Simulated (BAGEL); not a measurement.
# CH3BCl (SMILES C[B]Cl) at UHF/6-31G(d) (density fitting with qzvpp-jkfit, spherical functions)

What is the vertical ionisation energy of CH3BCl at UHF/6-31G* (density fitting with qzvpp-jkfit, spherical functions)? 

The results are computed with BAGEL 1.2.2.

8 further runs of the same task are left out: 5 that didn't finish, 3 set aside as unsound or not needed.

**1. The molecule**

CH3BCl has 6 atoms, charge 0, and is taken as a doublet. As SMILES, `C[B]Cl`. Geometry: relaxed at PBE0-D4/def2-TZVP.

Bond lengths: C1–B2 1.544 Å, B2–Cl3 1.727 Å, C1–H4 1.099 Å, C1–H5 1.095 Å, C1–H6 1.091 Å. Angles: C1–B2–Cl3 126.1°, B2–C1–H4 106.5°, B2–C1–H5 113.2°, B2–C1–H6 113.0°, H4–C1–H5 107.2°, H4–C1–H6 106.6°, H5–C1–H6 109.9°.

**2. A single-point energy at UHF/6-31G(d) (density fitting with qzvpp-jkfit, spherical functions)**

The input, calc.json:

```json
{ "bagel": [

{
  "title": "molecule",
  "basis": "6-31gs.json",
  "df_basis": "qzvpp-jkfit",
  "angstrom": "true",
  "geometry": [
    { "atom": "C", "xyz": [      -0.289900,       0.325200,      -0.312400 ] },
    { "atom": "B", "xyz": [       0.195300,      -1.059500,       0.167700 ] },
    { "atom": "Cl", "xyz": [       1.467800,      -1.355700,       1.297800 ] },
    { "atom": "H", "xyz": [      -1.073500,       0.641700,       0.390700 ] },
    { "atom": "H", "xyz": [       0.494200,       1.088800,      -0.289700 ] },
    { "atom": "H", "xyz": [      -0.752000,       0.295400,      -1.300400 ] }
  ]
},

{
  "title": "uhf",
  "nopen": 1
},

{
  "title": "print",
  "file": "orbitals.molden",
  "orbitals": "true"
}

]}
```

The basis set 6-31G* is read from a file made from the Basis Set Exchange's data (not shown).

Started as:

```console
$ BAGEL_NUM_THREADS=1 BAGEL calc.json > calc.out
```

Standard output:

```text
* using 1 threads per process

  ===============================================================
  ===============================================================

  *** Geometry ***

  { "atom" : "C", "xyz" : [     -0.547832,      0.614539,     -0.590350 ] },
  { "atom" : "B", "xyz" : [      0.369064,     -2.002165,      0.316907 ] },
  { "atom" : "Cl", "xyz" : [      2.773740,     -2.561902,      2.452487 ] },
  { "atom" : "H", "xyz" : [     -2.028621,      1.212637,      0.738316 ] },
  { "atom" : "H", "xyz" : [      0.933903,      2.057534,     -0.547454 ] },
  { "atom" : "H", "xyz" : [     -1.421074,      0.558225,     -2.457400 ] },

  Number of auxiliary basis functions:      332

  Since a DF basis is specified, we compute 2- and 3-index integrals:
    o Being stored without compression. Storage requirement is 0.007 GB

  Number of basis functions:       52
  Number of electrons      :       31

    * METHOD: MOLECULE                             0.17

  *** Open-shell HF ***

  === Nuclear Repulsion ===
    76.0293517167

      * DIIS with orbital gradients will be used.

  === UHF iteration (6-31gs.json) ===
      0       -523.68020353          0.02852134           0.04
      1       -523.74946746          0.01042103           0.04
      2       -523.75973844          0.00403494           0.04
      3       -523.76162388          0.00155415           0.03
      4       -523.76230258          0.00033077           0.03
      5       -523.76238015          0.00011296           0.03
      6       -523.76239257          0.00004277           0.03
      7       -523.76239517          0.00001850           0.03
      8       -523.76239583          0.00000948           0.04
      9       -523.76239596          0.00000667           0.03
     10       -523.76239603          0.00000402           0.04
     11       -523.76239605          0.00000163           0.04
     12       -523.76239605          0.00000071           0.03
     13       -523.76239605          0.00000030           0.03
     14       -523.76239606          0.00000013           0.03
     15       -523.76239606          0.00000006           0.03
     16       -523.76239606          0.00000003           0.04
     17       -523.76239606          0.00000002           0.03
     18       -523.76239606          0.00000001           0.03
     19       -523.76239606          0.00000001           0.04
    * SCF iteration converged.

    * S^2 (UHF) is 0.7533

    * Permanent dipole moment:
           (    0.353480,    -0.414983,     0.296019) a.u.

    * METHOD: UHF                                  0.82

    * METHOD: PRINT                                0.01

  ===============================================================
```

Wall time 1.2 s (1 thread of Intel Xeon Platinum 8375C at 2.90GHz (Ice Lake), shared host); peak memory 0.08 GiB.

**3. The singlet cation**

The input, input.json:

```json
{ "bagel": [

{
  "title": "molecule",
  "basis": "6-31gs.json",
  "df_basis": "qzvpp-jkfit",
  "angstrom": true,
  "geometry": [
    { "atom": "C", "xyz": [      -0.289900,       0.325200,      -0.312400 ] },
    { "atom": "B", "xyz": [       0.195300,      -1.059500,       0.167700 ] },
    { "atom": "Cl", "xyz": [       1.467800,      -1.355700,       1.297800 ] },
    { "atom": "H", "xyz": [      -1.073500,       0.641700,       0.390700 ] },
    { "atom": "H", "xyz": [       0.494200,       1.088800,      -0.289700 ] },
    { "atom": "H", "xyz": [      -0.752000,       0.295400,      -1.300400 ] }
  ]
},

{
  "title": "hf",
  "charge": 1
},

{
  "title": "print",
  "file": "orbitals.molden",
  "orbitals": true
}

]}
```

The basis set 6-31G* is read from a file made from the Basis Set Exchange's data (not shown).

Started as:

```console
$ BAGEL_NUM_THREADS=1 BAGEL input.json > input.out
```

Standard output:

```text
* using 1 threads per process

  ===============================================================
  ===============================================================

  *** Geometry ***

  { "atom" : "C", "xyz" : [     -0.547832,      0.614539,     -0.590350 ] },
  { "atom" : "B", "xyz" : [      0.369064,     -2.002165,      0.316907 ] },
  { "atom" : "Cl", "xyz" : [      2.773740,     -2.561902,      2.452487 ] },
  { "atom" : "H", "xyz" : [     -2.028621,      1.212637,      0.738316 ] },
  { "atom" : "H", "xyz" : [      0.933903,      2.057534,     -0.547454 ] },
  { "atom" : "H", "xyz" : [     -1.421074,      0.558225,     -2.457400 ] },

  Number of auxiliary basis functions:      332

  Since a DF basis is specified, we compute 2- and 3-index integrals:
    o Being stored without compression. Storage requirement is 0.007 GB

  Number of basis functions:       52
  Number of electrons      :       31

    * METHOD: MOLECULE                             0.12

  *** RHF ***

  === Nuclear Repulsion ===
    76.0293517167

      * DIIS with orbital gradients will be used.

  === RHF iteration (6-31gs.json) ===
      0       -523.39337470          0.01593104           0.02
      1       -523.45889398          0.00717711           0.02
      2       -523.47035003          0.00177183           0.02
      3       -523.47144721          0.00031956           0.02
      4       -523.47148731          0.00011712           0.02
      5       -523.47149298          0.00002773           0.02
      6       -523.47149341          0.00001129           0.02
      7       -523.47149350          0.00000451           0.02
      8       -523.47149352          0.00000139           0.02
      9       -523.47149352          0.00000046           0.02
     10       -523.47149352          0.00000016           0.02
     11       -523.47149352          0.00000005           0.02
     12       -523.47149352          0.00000002           0.02
     13       -523.47149352          0.00000001           0.01
    * SCF iteration converged.

    * Permanent dipole moment:
           (    1.067920,    -0.004147,     0.885578) a.u.

    * METHOD: HF                                   0.36

    * METHOD: PRINT                                0.01

  ===============================================================
```

Run time: 0.71 s. Hardware: 1 thread of Intel Xeon Platinum 8375C at 2.90GHz (Ice Lake), shared host; peak memory 0.08 GiB.

**4. Results**

Level: UHF/6-31G* (density fitting with qzvpp-jkfit, spherical functions).

| quantity | value |
| --- | --- |
| doublet CH3BCl: total energy | -523.76240 Eh |
| doublet CH3BCl: dipole moment | 1.58 D |
| doublet CH3BCl: ⟨S²⟩ | 0.753 |
| singlet cation: total energy | -523.47149 Eh |
| singlet cation: HOMO energy | -19.66 eV |
| singlet cation: LUMO energy | -6.62 eV |
| singlet cation: HOMO–LUMO gap | 13.04 eV |
| vertical ionisation energy (to the singlet cation) | 7.916 eV |

In words: Removing an electron at fixed nuclei costs 7.92 eV (764 kJ/mol). Only the singlet of the ionised species was computed; a triplet could lie lower.
